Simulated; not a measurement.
`CCCNC` + `C=N` → `C=NCNC` + `CC`  (substitution at a C–C bond)

Computed with an electronic-structure code on PBE0-D4/def2-TZVP structures; ΔE is electronic, products minus reactants. CBS: MP2 limit from def2 TZ/QZ plus the TZ coupled-cluster correction, frozen cores. This one scheme is used for every species. DFT in def2-TZVPP. B3LYP here is the variant with VWN-RPA as its local correlation; programs differ in this. One conformer a species, not always the lowest.

(1) Is it downhill or uphill in electronic energy at CCSD(T)/CBS, and by how much? (Best estimate.)

(2) What do these levels give: B3LYP-D4, r2SCAN, PBE0, CCSD/def2-TZVPP, MP2/def2-QZVPP, CCSD/CBS(def2)? (Best estimate.)

Largest T1 diagnostic among the species: 0.012.

Answers

(1) The calculation gave: Nearly level: ΔE = -1.8 kJ/mol.

(2) The program gave: B3LYP-D4 -7.8, r2SCAN -9.8, PBE0 -7.9, CCSD/def2-TZVPP -1.7, MP2/def2-QZVPP -3.5, CCSD/CBS(def2) -1.1 kJ/mol.

In def2-TZVPP, CCSD(T) changes the Hartree–Fock value by +5.1 kJ/mol (the triples alone add −0.7 kJ/mol) and MP2 changes it by +3.7 kJ/mol.

Wall times of runs on species here (5 to 16 atoms): PBE0-D4/def2-TZVPP single point (4 runs), 0.65 to 3.2 s each on 2 to 4 threads; CCSD(T)/def2-QZVPP single point (2 runs), 21 s to 4.8 min each on 2 threads. They ran on AMD EPYC 7B13 or Intel Xeon Platinum 8581C (where recorded). Some hosts were shared, and the program was a development build.
